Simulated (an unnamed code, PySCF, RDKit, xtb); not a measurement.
# C3H4S: a search for the lowest isomer

Given the formula C3H4S and nothing else, which arrangement of the atoms is the most stable in the gas at 200 K, and what are its properties?

The funnel: GFN2-xTB relaxations, single points with a density functional, relaxations at PBE-D3(BJ)/def2-SVP, harmonic vibrations, and a last energy at a higher level. All values are calculated.

4 further runs of the same task are left out: 4 set aside as unsound or not needed.

## 1. Possible bonding patterns

A program enumerates the bonding patterns with one Lewis structure each (two rings at most, one unusual centre or charged pair), with their diastereomers. O–O, O–halogen and N–halogen bonds and N–N–N chains are not drawn. That gives 56 candidates, of which 3 could not be built in three dimensions.

c028 [C]=CSC (triplet); c055 [CH]C(C)=S (triplet); c057 S=C1CC1; c074 [CH]C(C)=S; c116 C[C]C=S (triplet); c141 [CH]/C=C\S; c143 C1=[S@@]2C[C@H]12; c160 C=C=CS; c183 SC1[C]C1; c204 [C]=C(C)S (triplet); c219 [CH]/C=C/S; c221 C#C[SH]=C; c228 [CH][C@@H]1CS1; c288 C=CC=S; c290 C#S#CC; c306 [CH]/C=C/S (triplet); c328 [CH]/C=C\S (triplet); c341 C=S1C=C1; c342 [CH]C(=C)S (triplet); c357 [C]1CSC1 (triplet); c366 [CH]CC=S (triplet); c380 C#SC=C; c390 [C]=CCS; c432 C=CC#[SH]; c437 C#S1=CC1; c456 C1=[S@H]2=C[C@@H]12; c464 C1=C2C[S@H]12; c496 [C]=CSC; c507 C1=S=CC1; c516 C1=CSC1; c538 C1[C@@H]2S[C@H]12; c588 C=C1C=[SH]1; c596 [CH][C@@H]1CS1 (triplet); c609 C1=C[SH]=C1; c651 [C]1CSC1; c657 C#[SH]=C=C; c688 C=C1CS1; c689 C1C2=[SH][C@H]12; c693 [C]=CCS (triplet); c736 CC1=CS1; and 13 more.

Candidates are built by distance geometry, with a force field where one applies, in up to four conformers (letters a to d). 14 starts with atoms placed at random are added, to find patterns that the rules miss.

## 2. First filter: tight binding

All 74 starts are relaxed the same way. One of them, c616 (atoms placed at random), in full:

The input, start.xyz:

```xyz
8
c616
C      0.420110     1.456580     0.356170
C      1.880000    -0.170410     0.422520
C     -0.255600     0.694690    -1.340080
S     -0.169440    -0.607180    -0.489980
H     -0.965780    -1.365390     0.839390
H     -1.460650    -0.411530    -0.268230
H     -1.034270     1.186050    -0.766610
H     -0.377450    -0.429430     0.858490
```

Launch:

```console
$ xtb start.xyz --gfn 2 --opt
```

The log of the run (excerpt; [...] marks lines left out):

```text
* xtb version 6.7.1
[...]
          :  # basis functions                  26          :
[...]
          :  # electrons                        22          :
[...]
          :  Hamiltonian                  GFN2-xTB          :
[...]
          :  net charge                          0          :
          :  unpaired electrons                  0          :
[...]
   *** convergence criteria satisfied after 23 iterations ***
[...]
   *** GEOMETRY OPTIMIZATION CONVERGED AFTER 38 ITERATIONS ***
[...]
   *** convergence criteria satisfied after 3 iterations ***
[...]
         ::                     SUMMARY                     ::
         :::::::::::::::::::::::::::::::::::::::::::::::::::::
         :: total energy             -11.380377536198 Eh    ::
         :: gradient norm              0.000854724985 Eh/a0 ::
         :: HOMO-LUMO gap              2.509999316363 eV    ::
         ::.................................................::
         :: SCC energy               -11.532740804129 Eh    ::
         :: -> isotropic ES            0.002112685013 Eh    ::
         :: -> anisotropic ES          0.013779976278 Eh    ::
         :: -> anisotropic XC          0.015808654452 Eh    ::
         :: -> dispersion             -0.004571691685 Eh    ::
         :: repulsion energy           0.152363267931 Eh    ::
         :: add. restraining           0.000000000000 Eh    ::
         :: total charge              -0.000000000000 e     ::
         :::::::::::::::::::::::::::::::::::::::::::::::::::::
[...]
        11        2.0000           -0.3529099              -9.6032 (HOMO)
        12                         -0.2606692              -7.0932 (LUMO)
[...]
     #   Z          covCN         q      C6AA      α(0)
     1   6 C        2.926     0.044    27.019     8.524
     2   6 C        1.921    -0.239    38.203     9.982
     3   6 C        2.865    -0.167    32.323     9.319
     4  16 S        3.783     0.214   132.618    19.382
     5   1 H        0.780    -0.024     3.598     2.985
     6   1 H        0.920     0.133     1.511     1.922
     7   1 H        0.925     0.024     2.676     2.558
     8   1 H        0.780     0.014     2.895     2.678
[...]
     #   Z sym  total        # sym  WBO       # sym  WBO       # sym  WBO
 ---------------------------------------------------------------------------
     1   6 C    3.707 --     2 C    1.783     3 C    1.204     4 S    0.690
     2   6 C    2.796 --     1 C    1.783     4 S    0.713     3 C    0.223
     3   6 C    3.215 --     1 C    1.204     7 H    0.947     4 S    0.828
                             2 C    0.223
     4  16 S    3.187 --     6 H    0.944     3 C    0.828     2 C    0.713
                             1 C    0.690
     5   1 H    0.999 --     8 H    0.977
     6   1 H    0.982 --     4 S    0.944
     7   1 H    0.999 --     3 C    0.947
     8   1 H    1.000 --     5 H    0.977
 ---------------------------------------------------------------------------
[...]
molecular dipole:
                 x           y           z       tot (Debye)
 q only:       -0.748      -0.508      -0.603
   full:       -1.285      -0.254      -0.412       3.491
molecular quadrupole (traceless):
[...]
          | TOTAL ENERGY              -11.380377536198 Eh   |
          | GRADIENT NORM               0.000854724985 Eh/α |
          | HOMO-LUMO GAP               2.509999316363 eV   |
           -------------------------------------------------
[...]
```

## 3. Distinct minima at GFN2-xTB

74 of the 74 relaxations converged; 15 ended on a minimum already found. 59 distinct structures remain, the lowest 22 here:

| label | start | SMILES after | spin | energy (kcal/mol) | note |
| --- | --- | --- | --- | --- | --- |
| c143a | drawn | C1=CSC1 | singlet | 0.0 |  |
| c998a | drawn and random | CC=C=S | singlet | 1.3 |  |
| c640 | random and drawn | C=C1CS1 | singlet | 1.9 |  |
| c563 | random | CC=C=S | singlet | 2.3 |  |
| c288a | drawn | C=CC=S | singlet | 4.3 |  |
| c288b | drawn | C=CC=S | singlet | 5.3 |  |
| c057a | drawn | S=C1CC1 | singlet | 6.6 |  |
| c932a | drawn | CC#CS | singlet | 9.6 |  |
| c160a | drawn | C=C=CS | singlet | 14.5 |  |
| c822a | drawn | C#CCS | singlet | 15.6 |  |
| c538a | drawn | C1[C@@H]2S[C@H]12 | singlet | 16.9 |  |
| c840a | drawn | C#CSC | singlet | 19.7 |  |
| c074a | drawn | CC1=CS1 | singlet | 21.9 | bonds changed |
| c750a | drawn | SC1=CC1 | singlet | 29.0 | bonds changed |
| c219a | drawn and random | SC1C=C1 | singlet | 32.3 | bonds changed |
| c507a | drawn | C1=S=CC1 | singlet | 38.8 |  |
| c290a | drawn | C[C@@H]1[C-]=[S+]1 | singlet | 40.2 | bonds changed |
| c328a | drawn | C=CC=S | triplet | 42.8 | bonds changed |
| c432a | drawn | C=CC#[SH] | singlet | 49.6 |  |
| c604 | random | C=CC#[SH] | singlet | 51.2 |  |
| c588a | drawn | [CH2][C]1[CH][SH]1 ‡ | singlet | 53.9 |  |
| c437a | drawn | [CH]1[CH]2[CH2][S]12 ‡ | singlet | 54.6 | bonds changed |

‡ marks the bonded skeleton alone, with all bonds drawn single: no Lewis structure was assigned that passes a check against the bond lengths.

GFN2-xTB has no spin polarisation, so it can't rank spin states and is rough for open shells.

## 4. Single points on the low minima

A choice of the minima (the low ones first, few conformers of a pattern, up to a cap) and the lowest that fell apart get a single point at r2SCAN-D4/def2-SVP on the tight-binding geometry, and one at HF/STO-3G for comparison. The lowest singlets are also tried as triplets at the same geometry (label ending in t). The first, c143a:

The input, input.yaml:

```yaml
crystal:
  periodic: [false, false, false]
  atoms:
    - {symbol: C, position_ang: [-1.499309, 0.281130, 0.056469]}
    - {symbol: C, position_ang: [-2.366652, -0.237099, 1.963739]}
    - {symbol: C, position_ang: [-2.703864, -0.050627, 0.518392]}
    - {symbol: S, position_ang: [-0.613100, 0.198127, 1.579876]}
    - {symbol: H, position_ang: [-1.093739, 0.532959, -0.903412]}
    - {symbol: H, position_ang: [-2.452086, -1.251694, 2.345741]}
    - {symbol: H, position_ang: [-2.816818, 0.471152, 2.654829]}
    - {symbol: H, position_ang: [-3.655193, -0.166049, 0.034204]}
basis:
  gaussian:
    orbitals: def2-SVP
scf:
  lower_state_search: "off"
hamiltonian:
  xc: r2scan
  dispersion: d4
```

Launch:

```console
$ dft run input.yaml --threads 2 --pin off --max-ram 4350MiB --events-out events.jsonl --progress --plain --runs-dir runs
```

The log of the run (excerpt; [...] marks lines left out):

```text
Warning: RAYON_NUM_THREADS=2 ignored (pool sized by the plan → 2); use --threads N
Functional definition: r2SCAN
  name "r2SCAN"
[...]
911 factors; their error is unknown
[...]
mean field -14001.53626677 eV, -514.5469672218 hartree, gradient 6.3e-6 eV, S^2 0.000000; 0 other end points of the search recorded, 0 dependent functions left out
reference -14001.53627448 eV, -514.5469675051 hartree; 19, 19 occupied and 61, 61 virtual orbitals, 911 factors
Total energy: -14001.57387844 eV, -514.5483494249 hartree
Checks for a lower state left out: stability, starts, cluster_reference, orbital_swaps, neighbouring_geometries, increment
```

Wall time 1.7 s (2 threads of Intel Xeon at 2.50GHz (Skylake/Cascade Lake), shared host).

Relative energies in kcal/mol, each column from its lowest structure that stays in one piece:

| label | SMILES | spin | GFN2-xTB | HF/STO-3G | r2SCAN-D4/def2-SVP |
| --- | --- | --- | --- | --- | --- |
| c998a | CC=C=S | singlet | 1.3 | 13.1 | 0.0 |
| c288a | C=CC=S | singlet | 4.3 | 21.9 | 0.2 |
| c563 | CC=C=S | singlet | 2.3 | 14.2 | 1.3 |
| c288b | C=CC=S | singlet | 5.3 | 22.4 | 2.8 |
| c143a | C1=CSC1 | singlet | 0.0 | 0.0 | 7.2 |
| c640 | C=C1CS1 | singlet | 1.9 | 15.2 | 7.8 |
| c057a | S=C1CC1 | singlet | 6.6 | 21.4 | 14.3 |
| c160a | C=C=CS | singlet | 14.5 | 30.3 | 16.5 |
| c932a | CC#CS | singlet | 9.6 | 11.7 | 16.9 |
| c822a | C#CCS | singlet | 15.6 | 23.8 | 24.4 |
| c840a | C#CSC | singlet | 19.7 | 14.9 | 25.1 |
| c538a | C1[C@@H]2S[C@H]12 | singlet | 16.9 | 31.8 | 25.2 |
| c074a | CC1=CS1 | singlet | 21.9 | 42.9 | 30.7 |
| c750a | SC1=CC1 | singlet | 29.0 | 38.0 | 31.1 |
| c328a | C=CC=S | triplet | 42.8 | 9.5 | 31.9 |
| c998at | CC=C=S | triplet | – | – | 45.7 |
| c341a | C#C.C=S | singlet | 55.6 | 81.2 | 58.7 |

## 5. Refinement at PBE-D3(BJ)/def2-SVP

6 candidates are relaxed at PBE-D3(BJ)/def2-SVP (chosen among the lowest in one piece). The first, c998a:

The input, input.yaml:

```yaml
basis:
  gaussian:
    orbitals: def2-SVP
crystal:
  periodic: [false, false, false]
  atoms:
    - {symbol: C, position_ang: [-2.137212, -0.980368, 0.655949]}
    - {symbol: C, position_ang: [-2.476229, 0.220129, 1.493168]}
    - {symbol: C, position_ang: [-1.940577, 1.392818, 1.357895]}
    - {symbol: S, position_ang: [-1.294671, 2.803080, 1.190686]}
    - {symbol: H, position_ang: [-1.372391, -0.734130, -0.075023]}
    - {symbol: H, position_ang: [-3.026472, -1.332047, 0.133836]}
    - {symbol: H, position_ang: [-1.773478, -1.786231, 1.292457]}
    - {symbol: H, position_ang: [-3.225327, 0.077336, 2.260710]}
scf:
  lower_state_search: "off"
hamiltonian:
  xc: {name: PBE}
  dispersion: d3bj
relax:
  f_tol: 0.003
```

Launch:

```console
$ dft run input.yaml --threads 2 --pin off --max-ram 4350MiB --events-out events.jsonl --progress --plain --runs-dir runs
```

The log of the run (excerpt; [...] marks lines left out):

```text
Warning: RAYON_NUM_THREADS=2 ignored (pool sized by the plan → 2); use --threads N
[...]
Functional definition: PBE
  name "PBE"
[...]
911 factors; their error is unknown
[...]
mean field -13995.66715054 eV, -514.3312811785 hartree, gradient 7.5e-6 eV, S^2 0.000000; 0 other end points of the search recorded, 0 dependent functions left out
[...]
reference -13995.66717712 eV, -514.3312821552 hartree; 19, 19 occupied and 61, 61 virtual orbitals, 911 factors
relax step   1: F+E_penalty+E_count = -13995.82113980 eV  Δ(F+E_penalty+E_count) = +0.000e0 eV  max|allowed force component| = 1.342e0 eV/Å  Δτ_max = 0.0000 Å  (18 SCF iters, accepted)
[...]
relax step   5: F+E_penalty+E_count = -13995.89109745 eV  Δ(F+E_penalty+E_count) = -1.345e-4 eV  max|allowed force component| = 1.099e-2 eV/Å  Δτ_max = 0.0050 Å  (24 SCF iters, accepted)
[...]
Total energy: -13995.89114400 eV, -514.3395127863 hartree
Atom 0 at    -2.138856    -0.989296     0.654224 Å, force     0.000932    -0.001277    -0.001295 eV/Å
Atom 1 at    -2.480857     0.217513     1.494295 Å, force     0.000287     0.001837     0.000238 eV/Å
Atom 2 at    -1.937465     1.418292     1.364898 Å, force    -0.001395     0.000072     0.001288 eV/Å
Atom 3 at    -1.285855     2.842704     1.203624 Å, force     0.000617     0.000443    -0.000256 eV/Å
Atom 4 at    -1.363612    -0.751961    -0.098588 Å, force     0.000334     0.000398    -0.000451 eV/Å
Atom 5 at    -3.034853    -1.366794     0.117013 Å, force     0.000345    -0.000936     0.001359 eV/Å
Atom 6 at    -1.759950    -1.819820     1.287090 Å, force    -0.001334    -0.000579    -0.000480 eV/Å
Atom 7 at    -3.244909     0.109949     2.287122 Å, force     0.000214     0.000042    -0.000404 eV/Å
Dipole moment:    -0.100329    -0.289777    -0.002477 e Å
Checks for a lower state left out: stability, starts, cluster_reference, orbital_swaps, neighbouring_geometries, increment
```

Wall time 9.6 s (2 threads of Intel Xeon at 2.50GHz (Skylake/Cascade Lake), shared host).

Energy change by step (eV): 0.0000, -0.0631, -0.0695, -0.0698, -0.0700, -0.0700.

After the run. Bond lengths: C1–C2 1.510 Å, C2–C3 1.324 Å, C3–S4 1.575 Å, C1–H5 1.106 Å, C1–H6 1.111 Å, C1–H7 1.111 Å, C2–H8 1.106 Å. Angles: C1–C2–C3 125.3°, C2–C3–S4 179.6°, C1–C2–H8 118.5°, C3–C2–H8 116.2°, C2–C1–H5 111.5°, C2–C1–H6 111.0°, C2–C1–H7 111.0°, H5–C1–H6 108.0°, H5–C1–H7 108.0°, H6–C1–H7 107.3°.

## 6. The relaxed candidates

| label | spin | r2SCAN-D4/def2-SVP (kcal/mol) | PBE-D3(BJ)/def2-SVP, relaxed (kcal/mol) | time | note |
| --- | --- | --- | --- | --- | --- |
| c288a | singlet | 0.2 | 0.0 | 12 s |  |
| c563 | singlet | 1.3 | 0.1 | 34 s | same minimum as c998a |
| c998a | singlet | 0.0 | 0.1 | 9.6 s |  |
| c288b | singlet | 2.8 | 2.1 | 14 s |  |
| c143a | singlet | 7.2 | 5.4 | 16 s |  |
| c640 | singlet | 7.8 | 6.5 | 15 s |  |

c288a: Bond lengths: C1–C2 1.357 Å, C2–C3 1.451 Å, C3–S4 1.642 Å, C1–H5 1.101 Å, C1–H6 1.103 Å, C2–H7 1.103 Å, C3–H8 1.113 Å. Angles: C1–C2–C3 122.5°, C2–C3–S4 125.1°, C1–C2–H7 121.0°, C3–C2–H7 116.5°, C2–C1–H5 121.8°, C2–C1–H6 121.0°, C2–C3–H8 114.8°, S4–C3–H8 120.1°, H5–C1–H6 117.3°.

c563: Bond lengths: C1–C2 1.324 Å, C1–C3 1.510 Å, C2–S4 1.575 Å, C1–H5 1.106 Å, C3–H6 1.111 Å, C3–H7 1.111 Å, C3–H8 1.106 Å. Angles: C1–C2–S4 179.6°, C2–C1–C3 125.3°, C2–C1–H5 116.2°, C3–C1–H5 118.5°, C1–C3–H6 111.0°, C1–C3–H7 111.0°, C1–C3–H8 111.5°, H6–C3–H7 107.2°, H6–C3–H8 108.0°, H7–C3–H8 108.0°.

c998a: Bond lengths: C1–C2 1.510 Å, C2–C3 1.324 Å, C3–S4 1.575 Å, C1–H5 1.106 Å, C1–H6 1.111 Å, C1–H7 1.111 Å, C2–H8 1.106 Å. Angles: C1–C2–C3 125.3°, C2–C3–S4 179.6°, C1–C2–H8 118.5°, C3–C2–H8 116.2°, C2–C1–H5 111.5°, C2–C1–H6 111.0°, C2–C1–H7 111.0°, H5–C1–H6 108.0°, H5–C1–H7 108.0°, H6–C1–H7 107.3°.

c288b: Bond lengths: C1–C2 1.354 Å, C2–C3 1.464 Å, C3–S4 1.643 Å, C1–H5 1.103 Å, C1–H6 1.100 Å, C2–H7 1.104 Å, C3–H8 1.111 Å. Angles: C1–C2–C3 124.7°, C2–C3–S4 127.3°, C1–C2–H7 119.5°, C3–C2–H7 115.8°, C2–C1–H5 119.7°, C2–C1–H6 121.5°, C2–C3–H8 114.0°, S4–C3–H8 118.7°, H5–C1–H6 118.7°.

## 7. Harmonic analysis of the finalists

The lowest few in one piece go on as finalists (c640 drops out). Harmonic vibrations at PBE-D3(BJ)/def2-SVP test each finalist and give the zero-point energy and the thermal terms. The first, c288a:

The input, input.yaml:

```yaml
crystal:
  periodic: [false, false, false]
  atoms:
    - {symbol: C, position_ang: [-2.107674, -0.241019, -0.424928]}
    - {symbol: C, position_ang: [-1.645662, -0.542657, 0.814495]}
    - {symbol: C, position_ang: [-1.656365, 0.414102, 1.905686]}
    - {symbol: S, position_ang: [-1.114901, 0.118253, 3.427354]}
    - {symbol: H, position_ang: [-2.093570, -0.976899, -1.243306]}
    - {symbol: H, position_ang: [-2.514557, 0.758759, -0.651218]}
    - {symbol: H, position_ang: [-1.238552, -1.542845, 1.041098]}
    - {symbol: H, position_ang: [-2.072577, 1.413154, 1.646247]}
basis:
  gaussian: {orbitals: def2-SVP}
hamiltonian: {xc: {name: PBE}, dispersion: d3bj}
scf: {lower_state_search: off}
phonons: {}
```

Launch:

```console
$ dft run input.yaml --threads 2 --pin off --max-ram 4350MiB --events-out events.jsonl --progress --plain --runs-dir runs
```

The log of the run (excerpt; [...] marks lines left out):

```text
Warning: RAYON_NUM_THREADS=2 ignored (pool sized by the plan → 2); use --threads N
[... 2 set-up lines as earlier in the session ...]
[...]
911 factors; their error is unknown
[...]
mean field -13995.73383556 eV, -514.3337318078 hartree, gradient 6.8e-6 eV, S^2 0.000000; 0 other end points of the search recorded, 0 dependent functions left out
[...]
reference -13995.73386133 eV, -514.3337327547 hartree; 19, 19 occupied and 61, 61 virtual orbitals, 911 factors
[...]
911 factors; their error is unknown
mean field -13995.73376605 eV, -514.3337292534 hartree, gradient 2.7e-6 eV, S^2 0.000000; 0 other end points of the search recorded, 0 dependent functions left out
[...]
reference -13995.73379182 eV, -514.3337302002 hartree; 19, 19 occupied and 61, 61 virtual orbitals, 911 factors
[...]
911 factors; their error is unknown
[...]
Atom 1 at    -1.645662    -0.542657     0.814495 Å, force    -0.000195     0.000038    -0.000070 eV/Å
Atom 2 at    -1.656365     0.414102     1.905686 Å, force    -0.000412     0.000470    -0.000579 eV/Å
Atom 3 at    -1.114901     0.118253     3.427354 Å, force     0.000244    -0.000194     0.000253 eV/Å
Atom 4 at    -2.093570    -0.976899    -1.243306 Å, force     0.000134     0.000055    -0.000132 eV/Å
Atom 5 at    -2.514557     0.758759    -0.651218 Å, force    -0.000055    -0.000110    -0.000177 eV/Å
Atom 6 at    -1.238552    -1.542845     1.041098 Å, force     0.000121    -0.000408    -0.000008 eV/Å
Atom 7 at    -2.072577     1.413154     1.646247 Å, force     0.000097    -0.000094    -0.000049 eV/Å
Dipole moment:    -0.155188    -0.002913    -0.539368 e Å
Vibrations: 150.15 271.56 446.10 605.26 874.93 876.49 930.06 999.99 1057.92 1171.43 1239.55 1288.34 1393.71 1614.44 2987.62 3076.06 3104.06 3181.87 cm⁻¹, zero-point energy 1.566511 eV
Checks for a lower state left out: stability, starts, cluster_reference, orbital_swaps, neighbouring_geometries, increment
```

Run time: 77 s. Hardware: 2 threads of Intel Xeon at 2.50GHz (Skylake/Cascade Lake), shared host.

## 8. Zero-point energy and free-energy terms

At 200 K and 1 atm, ideal gas, rigid rotor and harmonic oscillator:

| label | SMILES | spin | point group | lowest mode (cm⁻¹) | zero-point (kcal/mol) | G − E (kcal/mol) |
| --- | --- | --- | --- | --- | --- | --- |
| c288a | C=CC=S | singlet | Cs | 150 | 36.1 | 25.5 |
| c998a | CC=C=S | singlet | Cs | 143 | 35.7 | 24.8 |
| c288b | C=CC=S | singlet | Cs | 150 | 36.1 | 25.3 |
| c143a | C1=CSC1 | singlet | Cs | 359 | 36.4 | 26.0 |

## 9. The final energy

Single points at CCSD(T)/def2-TZVP on the refined geometries decide the order.

c288a, CCSD(T)/def2-TZVP:

Changes to input.yaml since step 7:

```diff
@@ -12,5 +12,6 @@
 basis:
-  gaussian: {orbitals: def2-SVP}
-hamiltonian: {xc: {name: PBE}, dispersion: d3bj}
-scf: {lower_state_search: off}
-phonons: {}
+  gaussian:
+    orbitals: def2-TZVP
+correlation:
+  method: ccsd_t
+  frozen_orbitals: {C: 1, S: 5, H: 0}
```

Launch:

```console
$ dft run input.yaml --threads 2 --pin off --max-ram 4350MiB --events-out events.jsonl --progress --plain --runs-dir runs
```

The log of the run (excerpt; [...] marks lines left out):

```text
Warning: RAYON_NUM_THREADS=2 ignored (pool sized by the plan → 2); use --threads N
Functional definition: HF
  name "HF"
[...]
1012 factors; integrals over basis functions are off by at most 1.2e-3 eV
[...]
mean field -13972.21002329 eV, -513.4692476519 hartree, gradient 2.5e-6 eV, S^2 0.000000; 1 other end points of the search recorded, 0 dependent functions left out; unrestricted orbitals would lower it
8 core orbitals not correlated: weight in the atoms' cores, before any rotation towards them, 1.000 or more for the frozen orbitals, at most 0.000 for the correlated occupied ones
reference -13972.21002329 eV, -513.4692476519 hartree; 11, 11 occupied and 135, 135 virtual orbitals, 1012 factors
second order -17.35883886 eV of doubles, -0.00000000 eV of singles
cycle   1  -17.70930263 eV  change   -3.5e-1 eV  update   1.1e-1
[...]
cycle  10  -18.37954590 eV  change    2.0e-5 eV  update   1.6e-5
perturbative correction -0.98053048 eV, -0.0360338303 hartree
Total energy: -13991.57009967 eV, -514.1807173359 hartree
```

Run time: 40 s. Hardware: 2 threads of Intel Xeon at 2.50GHz (Skylake/Cascade Lake), shared host; peak memory 1.1 GiB.

(Continued in part 2 of 2.)
